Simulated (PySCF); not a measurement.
**NaCl (SMILES [Na][Cl]): BCCD(T)/STO-6G**

Aim: the energy change on altering one bond length of NaCl at BCCD(T)/STO-6G, from 2 runs. 

The calculation is run with PySCF 2.14.0.

12 further runs of the same task are left out: 12 set aside as unsound or not needed.

**1. Starting point**

NaCl has 2 atoms, charge 0, and is taken as a singlet. SMILES: `[Na][Cl]`. The coordinates come from a PBE0-D4/def2-TZVP relaxation.

Bond lengths: Na1–Cl2 2.358 Å.

**2. The energy at BCCD(T)/STO-6G**

Contents of calc.py:

```python
from pyscf import gto, cc
from pyscf.cc.bccd import bccd_kernel_

molecule = gto.M(
    atom='''
Na    -1.870073     0.574666    -0.976988
Cl     1.925820    -0.688238     0.984547
''',
    verbose=4,
    basis='sto-6g',
    unit='bohr',
    max_memory=1860,
)

mf = molecule.RHF()
mf.conv_tol = 1e-10
mf.kernel()
if not mf.converged:
    mf = mf.newton().run(mf.mo_coeff, mf.mo_occ)

mycc = cc.CCSD(mf, frozen=6).run()
mycc = bccd_kernel_(mycc, diis=True)
e_t = mycc.ccsd_t()
e_final = mycc.e_tot + e_t
print('E(%s) = %.9f' % ('BCCD(T)', e_final))
```

Run with:

```bash
$ OMP_NUM_THREADS=1 python calc.py
```

The log of the run:

```text
PySCF version 2.14.0

[INPUT] num. atoms = 2
[INPUT] num. electrons = 28
[INPUT] charge = 0
[INPUT] spin (= nelec alpha-beta = 2S) = 0
[INPUT] symmetry False subgroup None
[INPUT] Mole.unit = bohr
[INPUT] Symbol           X                Y                Z      unit          X                Y                Z       unit  Magmom
[INPUT]  1 Na    -0.989600014357   0.304100151091  -0.516999784942 AA   -1.870073000000   0.574666000000  -0.976988000000 Bohr   0.0
[INPUT]  2 Cl     1.019100056334  -0.364199865289   0.520999835480 AA    1.925820000000  -0.688238000000   0.984547000000 Bohr   0.0

nuclear repulsion = 41.9707361051905
number of shells = 10
number of NR pGTOs = 108
number of NR cGTOs = 18
basis = sto-6g
ecp = {}

[... 33 lines left out ...]
converged SCF energy = -619.308073386769
[... 12 lines left out ...]
Init t2, MP2 energy = -619.349748796922  E_corr(MP2) -0.0416754101529646
[... 8 lines left out ...]
CCSD converged
[... 22 lines left out ...]
CCSD converged
[... 21 lines left out ...]
CCSD converged
[... 3 lines left out ...]
******** <class 'pyscf.cc.ccsd.CCSD'> ********
CC2 = 0
CCSD nocc = 8, nmo = 12
frozen orbitals 6
max_cycle = 50
direct = 0
conv_tol = 1e-07
conv_tol_normt = 1e-05
diis_space = 6
diis_start_cycle = 0
diis_start_energy_diff = 1e+09
Init E_corr(CCSD) = -0.044215728329411
cycle = 1  E_corr(CCSD) = -0.0442242633899652  dE = -8.53506055e-06  norm(t1,t2) = 0.000183617
cycle = 2  E_corr(CCSD) = -0.0442202322067355  dE = 4.03118323e-06  norm(t1,t2) = 4.10912e-05
cycle = 3  E_corr(CCSD) = -0.0442204491878075  dE = -2.16981072e-07  norm(t1,t2) = 1.31386e-05
cycle = 4  E_corr(CCSD) = -0.0442202625574329  dE = 1.86630375e-07  norm(t1,t2) = 1.14174e-06
cycle = 5  E_corr(CCSD) = -0.0442202732471167  dE = -1.06896838e-08  norm(t1,t2) = 2.15398e-07
CCSD converged
E(CCSD) = -619.3507903095704  E_corr = -0.0442202732471167
BCC iter:    2  E:    -619.350790309570  dE:    1.186e-06  |t1|:    2.169e-05

******** <class 'pyscf.cc.ccsd.CCSD'> ********
CC2 = 0
CCSD nocc = 8, nmo = 12
frozen orbitals 6
max_cycle = 50
direct = 0
conv_tol = 1e-07
conv_tol_normt = 1e-05
diis_space = 6
diis_start_cycle = 0
diis_start_energy_diff = 1e+09
Init E_corr(CCSD) = -0.0442195346228772
cycle = 1  E_corr(CCSD) = -0.0442181226862377  dE = 1.41193664e-06  norm(t1,t2) = 1.7769e-05
cycle = 2  E_corr(CCSD) = -0.0442187922618696  dE = -6.69575632e-07  norm(t1,t2) = 3.42944e-06
cycle = 3  E_corr(CCSD) = -0.0442187619650378  dE = 3.02968318e-08  norm(t1,t2) = 1.09716e-06
CCSD converged
E(CCSD) = -619.3507904880212  E_corr = -0.04421876196503777
BCC iter:    3  E:    -619.350790488021  dE:   -1.785e-07  |t1|:    3.148e-07
CCSD(T) correction = -0.002121026079112
E(BCCD(T)) = -619.352911514
```

Wall time 1.3 s (1 thread of Arm Neoverse V1, shared host); peak memory 0.12 GiB.

**3. The distorted shape, same level**

Contents of mol.xyz:

```xyz
2
ClNa
Na    -1.391349     0.437763    -0.724605
Cl     1.019100    -0.364200     0.521000
```

Contents of run.py:

```python
from pyscf import gto, scf, cc
from pyscf.cc.bccd import bccd_kernel_

molecule = gto.Mole()
molecule.atom = 'mol.xyz'
molecule.max_memory = 1860
molecule.spin = 0
molecule.basis = 'sto-6g'
molecule.charge = 0
molecule.verbose = 3
molecule.build()

myscf = scf.RHF(molecule)
myscf.conv_tol = 1e-10
myscf.kernel()
if not myscf.converged:
    myscf = myscf.newton().run(myscf.mo_coeff, myscf.mo_occ)

mycc = cc.CCSD(myscf, frozen=6).run()
mycc = bccd_kernel_(mycc, diis=True)
e_t = mycc.ccsd_t()
e_tot = mycc.e_tot + e_t
print('E = %.10f Eh' % e_tot)
```

Run with:

```bash
$ OMP_NUM_THREADS=1 python run.py
```

The log of the run:

```text
converged SCF energy = -619.263392630916
E(CCSD) = -619.304253502333  E_corr = -0.04086087141692077
BCCD loop starts.

[... 21 lines left out ...]
CCSD converged
[... 22 lines left out ...]
CCSD converged
[... 21 lines left out ...]
CCSD converged
[... 20 lines left out ...]
CCSD converged
[... 3 lines left out ...]
******** <class 'pyscf.cc.ccsd.CCSD'> ********
CC2 = 0
CCSD nocc = 8, nmo = 12
frozen orbitals 6
max_cycle = 50
direct = 0
conv_tol = 1e-07
conv_tol_normt = 1e-05
diis_space = 6
diis_start_cycle = 0
diis_start_energy_diff = 1e+09
Init E_corr(CCSD) = -0.0419982852037754
cycle = 1  E_corr(CCSD) = -0.0420127433317954  dE = -1.4458128e-05  norm(t1,t2) = 0.000124484
cycle = 2  E_corr(CCSD) = -0.0420061425923999  dE = 6.6007394e-06  norm(t1,t2) = 1.75394e-05
cycle = 3  E_corr(CCSD) = -0.0420063038523471  dE = -1.61259947e-07  norm(t1,t2) = 5.49756e-06
cycle = 4  E_corr(CCSD) = -0.0420060470689079  dE = 2.56783439e-07  norm(t1,t2) = 1.10414e-06
cycle = 5  E_corr(CCSD) = -0.0420060498598403  dE = -2.79093244e-09  norm(t1,t2) = 2.20711e-07
CCSD converged
E(CCSD) = -619.3039624953072  E_corr = -0.04200604985984034
BCC iter:    4  E:    -619.303962495307  dE:    1.866e-06  |t1|:    4.093e-05

******** <class 'pyscf.cc.ccsd.CCSD'> ********
CC2 = 0
CCSD nocc = 8, nmo = 12
frozen orbitals 6
max_cycle = 50
direct = 0
conv_tol = 1e-07
conv_tol_normt = 1e-05
diis_space = 6
diis_start_cycle = 0
diis_start_energy_diff = 1e+09
Init E_corr(CCSD) = -0.0420041024455081
cycle = 1  E_corr(CCSD) = -0.0420004091568553  dE = 3.69328865e-06  norm(t1,t2) = 3.41072e-05
cycle = 2  E_corr(CCSD) = -0.042002097781257  dE = -1.6886244e-06  norm(t1,t2) = 5.35092e-06
cycle = 3  E_corr(CCSD) = -0.0420020553776327  dE = 4.24036244e-08  norm(t1,t2) = 1.69423e-06
CCSD converged
E(CCSD) = -619.3039629044952  E_corr = -0.04200205537763269
BCC iter:    5  E:    -619.303962904495  dE:   -4.092e-07  |t1|:    2.108e-06
CCSD(T) correction = -0.00203709293585553
E = -619.3059999974 Eh
```

Wall time 1.3 s (1 thread of Arm Neoverse V1, shared host); peak memory 0.1 GiB.

**4. Outcome**

At BCCD(T)/STO-6G, 6 core orbitals frozen:

| quantity | value |
| --- | --- |
| first shape: total energy | -619.35291 Eh |
| first shape: correlation energy (6 core orbitals frozen) | -44.8 mEh |
| first shape: (T) correction | -2.12 mEh |
| distorted shape: total energy | -619.30600 Eh |
| distorted shape: correlation energy (6 core orbitals frozen) | -42.6 mEh |
| distorted shape: (T) correction | -2.04 mEh |
| energy change with the Na1–Cl2 bond stretched from 2.358 to 2.829 Å | 1.277 eV |

What this shows: With the Na1–Cl2 bond stretched from 2.358 to 2.829 Å the energy rises by 1.28 eV (29 kcal/mol). The first shape isn't relaxed at this level, so the change isn't measured from a minimum. The minimal basis adds a large error of its own. The triples (first shape) make up 4.7 % of the correlation energy. The triples (distorted shape) make up 4.8 % of the correlation energy.
